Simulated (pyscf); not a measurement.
H₃Ge–O–SnH₃ (SMILES [GeH3][O][SnH3]) + HF (SMILES F) → F–GeH₃ (SMILES [F][GeH3]) + HO–SnH₃ (SMILES [OH][SnH3]), a four-centre exchange (singlet surface; Ge–O, F–H broken, F–Ge, H–O formed). PySCF, gas phase, ωB97X-D3(BJ)/def2-SVP geometries. Energies in eV from the separated reactants.

Small-basis levels: PySCF, no dispersion term, spherical d functions. 

Q: In single points MP2/6-31G*+LANL2DZ puts the saddle at 0.17 eV and the reaction energy at -0.38 eV. Should these be trusted to within a few kcal/mol? Compare with ωB97M-D3(BJ)/def2-TZVP.

A: ωB97M-D3(BJ)/def2-TZVP gives ΔE‡ = 0.32 eV and ΔE = -0.31 eV. MP2/6-31G*+LANL2DZ lies 0.15 eV under it in the barrier and 0.07 eV under it in the reaction energy, so on this step it does not hold to within 0.13 eV. ωB97M-D3(BJ)/def2-TZVP has limits of its own. On the reactant side the descent ends in a bound adduct (not fully relaxed), 0.50 eV under the separated species and 0.82 eV under the saddle at ωB97X-D3(BJ)/def2-TZVP. On the product side the descent ends in a complex (not fully relaxed), 0.26 eV under the separated species and 0.80 eV under the saddle at ωB97X-D3(BJ)/def2-TZVP. One saddle was located; it need not be the lowest between these sides. In the def2 sets elements up to Kr have no core potential. Elements past Kr carry the def2 core potentials, without spin-orbit coupling.
